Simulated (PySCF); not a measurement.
# C4H6 (1,2-butadiene): levels of theory compared

We compute a comparison of 6 runs (BHLYP/cc-pVDZ, CAM-B3LYP/cc-pVDZ, M06-L/cc-pVDZ, PBE/cc-pVDZ, r2SCAN/cc-pVDZ, SCS-MP2/cc-pVDZ) of C4H6 (1,2-butadiene). The job is set up through a Python script.

Program for the calculation: PySCF 2.14.0.

1 further run of the same task is left out (set aside as unsound or not needed).

### Step 1. Starting point

The species is C4H6 (10 atoms), meant as a singlet with charge 0. As SMILES, `C=C=CC`. The coordinates come from a PBE0-D4/def2-TZVP relaxation.

Bond lengths: C1–C2 1.301 Å, C2–C3 1.301 Å, C3–C4 1.498 Å, C1–H5 1.086 Å, C1–H6 1.086 Å, C3–H7 1.089 Å, C4–H8 1.094 Å, C4–H9 1.090 Å, C4–H10 1.094 Å. Some angles: C1–C2–C3 179.8°, C2–C3–C4 124.8°, C2–C1–H5 121.3°, C2–C1–H6 121.3°, C2–C3–H7 117.8°, C4–C3–H7 117.3°, C3–C4–H8 110.7°, C3–C4–H9 111.2°, C3–C4–H10 110.7°, H5–C1–H6 117.4°.

### Step 2. A single-point energy at BHLYP/cc-pVDZ (run 1)

Contents of input.py:

```python
from pyscf import gto, dft

molecule = gto.M(
    atom='''
C       -1.028170       1.640200      -0.807680
C       -0.215030       0.655980      -0.558970
C        0.595630      -0.329840      -0.305630
C        0.514080      -1.216670       0.898340
H       -1.938560       1.489100      -1.379480
H       -0.821990       2.645600      -0.453790
H        1.393720      -0.527930      -1.019220
H        0.380720      -2.261210       0.601840
H       -0.317990      -0.932190       1.542300
H        1.437620      -1.163020       1.482300
''',
    verbose=3,
    basis='cc-pvdz',
    max_memory=1860,
)

mf = dft.RKS(molecule, xc='bhandhlyp')
mf.conv_tol = 1e-10
mf.grids.level = 5
mf.kernel()
if not mf.converged:
    mf = mf.newton().run(mf.mo_coeff, mf.mo_occ)

energy = mf.e_tot
print('Final energy', energy)
```

On the command line:

```console
$ OMP_NUM_THREADS=1 python input.py
```

Standard output:

```text
converged SCF energy = -155.875415702063
Final energy -155.87541570206326
```

Wall time 17 s (1 thread of Arm Neoverse V2, shared host); peak memory 0.42 GiB.

### Step 3. The energy at CAM-B3LYP/cc-pVDZ (run 2)

Contents of calc.py:

```python
# C=C=CC
from pyscf import gto, dft

mol = gto.M(
    atom='''
C     -1.942960     3.099529    -1.526294
C     -0.406348     1.239623    -1.056300
C      1.125578    -0.623307    -0.577557
C      0.971470    -2.299173     1.697617
H     -3.663347     2.813991    -2.606839
H     -1.553336     4.999459    -0.857539
H      2.633749    -0.997643    -1.926047
H      0.719457    -4.273068     1.137313
H     -0.600914    -1.761584     2.914525
H      2.716708    -2.197789     2.801141
''',
    spin=0,
    unit='bohr',
    verbose=4,
    max_memory=1860,
    basis='cc-pvdz',
)

mf = dft.RKS(mol)
mf.xc = 'cam-b3lyp'
mf.conv_tol = 1e-10
mf.grids.level = 5
mf.kernel()
if not mf.converged:
    mf = mf.newton().run(mf.mo_coeff, mf.mo_occ)

energy = mf.e_tot
print('E(%s) = %.9f' % ('CAM-B3LYP', energy))
```

On the command line:

```console
$ OMP_NUM_THREADS=1 python calc.py
```

Standard output:

```text
PySCF version 2.14.0

[... 78 lines left out ...]
converged SCF energy = -155.877090538144
E(CAM-B3LYP) = -155.877090538
```

It took 23 s on 1 thread of Arm Neoverse V2, shared host; peak memory 0.43 GiB.

### Step 4. The energy at M06-L/cc-pVDZ (run 3)

Contents of calc.py:

```python
from pyscf import gto, dft

system = gto.M(
    atom='''
C     -1.942960     3.099529    -1.526294
C     -0.406348     1.239623    -1.056300
C      1.125578    -0.623307    -0.577557
C      0.971470    -2.299173     1.697617
H     -3.663347     2.813991    -2.606839
H     -1.553336     4.999459    -0.857539
H      2.633749    -0.997643    -1.926047
H      0.719457    -4.273068     1.137313
H     -0.600914    -1.761584     2.914525
H      2.716708    -2.197789     2.801141
''',
    unit='bohr',
    spin=0,
    basis='cc-pvdz',
    verbose=3,
    max_memory=1860,
)

ks = dft.RKS(system, xc='m06-l')
ks.conv_tol = 1e-10
ks.grids.level = 5
ks.kernel()
if not ks.converged:
    ks = ks.newton().run(ks.mo_coeff, ks.mo_occ)

e_tot = ks.e_tot
print('E(%s) = %.9f' % ('M06-L', e_tot))
```

On the command line:

```console
$ OMP_NUM_THREADS=1 python calc.py
```

Standard output:

```text
converged SCF energy = -155.957785306912
E(M06-L) = -155.957785307
```

It took 37 s on 1 thread of Arm Neoverse V2, shared host; peak memory 0.48 GiB.

Runs 4 to 5 aren't shown in full; the table further down has their settings and results.

### Step 5. The energy at SCS-MP2/cc-pVDZ (run 6)

Contents of job.py:

```python
# C=C=CC
from pyscf import gto, mp

mol = gto.M(
    atom='''
C       -1.028170       1.640200      -0.807680
C       -0.215030       0.655980      -0.558970
C        0.595630      -0.329840      -0.305630
C        0.514080      -1.216670       0.898340
H       -1.938560       1.489100      -1.379480
H       -0.821990       2.645600      -0.453790
H        1.393720      -0.527930      -1.019220
H        0.380720      -2.261210       0.601840
H       -0.317990      -0.932190       1.542300
H        1.437620      -1.163020       1.482300
''',
    charge=0,
    verbose=3,
    basis='cc-pvdz',
    max_memory=1860,
)

hf = mol.RHF()
hf.conv_tol = 1e-10
hf.kernel()
if not hf.converged:
    hf = hf.newton().run(hf.mo_coeff, hf.mo_occ)

pt = mp.MP2(hf, frozen=4).run()
energy = hf.e_tot + 1.2 * pt.e_corr_os + pt.e_corr_ss / 3
print('E(%s) = %.9f' % ('SCS-MP2', energy))
```

On the command line:

```console
$ OMP_NUM_THREADS=1 python job.py
```

Standard output:

```text
converged SCF energy = -154.913183686166
E(RMP2) = -155.446887119972  E_corr = -0.533703433805474
E(SCS-RMP2) = -155.444207247649  E_corr = -0.531023561482912
E(SCS-MP2) = -155.444207248
```

It took 1.6 s on 1 thread of Arm Neoverse V2, shared host; peak memory 0.2 GiB.

### Step 6. The series

```tsv
run	level	integration grid	frozen core orbitals	energy (Eh)	dipole moment (D) of the reference	HOMO energy (eV)	LUMO energy (eV)	wall time
1	BHLYP/cc-pVDZ	5	–	-155.875416	0.43	-8.11	1.81	17 s
2	CAM-B3LYP/cc-pVDZ	5	–	-155.877091	0.43	-8.39	1.87	23 s
3	M06-L/cc-pVDZ	5	–	-155.957785	0.50	-6.09	-0.11	37 s
4	PBE/cc-pVDZ	5	–	-155.758903	0.46	-5.88	-0.35	17 s
5	r2SCAN/cc-pVDZ	5	–	-155.878271	0.47	-6.13	-0.14	37 s
6	SCS-MP2/cc-pVDZ	–	4	-155.444207	0.42	-9.71	4.49	1.6 s
```

### Step 7. Results

| quantity | value |
| --- | --- |
| run 6: total energy | -155.44421 Eh |
| run 6: dipole moment (Hartree–Fock density) | 0.42 D |
| run 6: HOMO energy (Hartree–Fock orbitals) | -9.71 eV |
| run 6: LUMO energy (Hartree–Fock orbitals) | 4.49 eV |
| run 6: HOMO–LUMO gap (Hartree–Fock orbitals) | 14.21 eV |
| run 6: correlation energy (4 core orbitals frozen) | -531.0 mEh |

What this shows: Over runs 1, 2, 3, 4, 5 the dipole moment (its size) runs from 0.43 D (BHLYP/cc-pVDZ) to 0.50 D (M06-L/cc-pVDZ). Over runs 1, 2, 3, 4, 5 the HOMO–LUMO gap runs from 5.54 eV (PBE/cc-pVDZ) to 10.25 eV (CAM-B3LYP/cc-pVDZ). Totals of different functionals can't be ranked against each other. All runs together took 2.2 min, the longest 37 s.
